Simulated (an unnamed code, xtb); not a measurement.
PBE against B3LYP (VWN5) for BCl3, multiplicity 1. Each level is taken at its own relaxed geometries (xtb for GFN2-xTB; the unnamed code for the rest; where no basis is named, def2-TZVP; correlated levels with the program's default frozen cores; DFT functionals carry a dispersion term only where D3 is named).

The structure compared is the lowest at B3LYP (VWN5) among those that both levels reach and that pass the checks made (modes over 15 cm⁻¹, clear bonding, no singlet with degenerate open orbitals and, where defined, T1 under 0.022 for singlets or 0.03 for open shells and <S²> within 0.1 of the pure value). Its geometry at B3LYP (VWN5):

```xyz
4

B      0.0000     0.0000     0.0000
Cl     1.6630    -0.3134    -0.4339
Cl    -0.6399    -0.6115     1.5061
Cl    -1.0231     0.9248    -1.0723
```
Charge 0, spin multiplicity 1.

```tsv
quantity	GFN2-xTB	PBE	B3LYP (VWN5)	MP2	PBE − B3LYP (VWN5)
mean Cl–B bond (Å)	1.723	1.748	1.747	1.738	+0.001
highest mode (cm⁻¹)	724	938	942	990	-3
harmonic zero-point energy (kcal/mol)	3.84	4.67	4.73	4.93	-0.06
```

The ab initio and DFT runs are restricted. MP2 started from a stationary point reached with B3LYP (VWN5)/def2-TZVP. Only some starts were tried; other isomers or loose complexes may lie lower. Modes are matched by rank, not by symmetry. 

B3LYP (VWN5) is itself an approximate functional, so these are differences between two approximations. Differences are taken before rounding.
Bonds are judged by distance (1.2 times the sum of covalent radii, 1.32 for bridging hydrogen, 1.5 where pieces are held stiffly; atoms across a flat four-ring of two O, N, S or halogen bridges, and doubly bridged s-block atoms, are not joined).
